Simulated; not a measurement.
# Anatase TiO₂ (metastable phase)

Computed with PBEsol (PAW).

Settings: plane-wave cutoff 500 eV, 8×8×1 k mesh (along the axes of the cell as run), gaussian smearing 0.02 eV, scalar-relativistic PAW data made under PBE.

Cell: relaxed at this level.

- surface energy of the (101) face = 1.34 J/m²
- ionisation potential of the slab = 6.49 eV

The slab of 24 atoms is relaxed and unreconstructed.

The computed numbers hold no vibrational or temperature effects.

The program is an electronic-structure code.
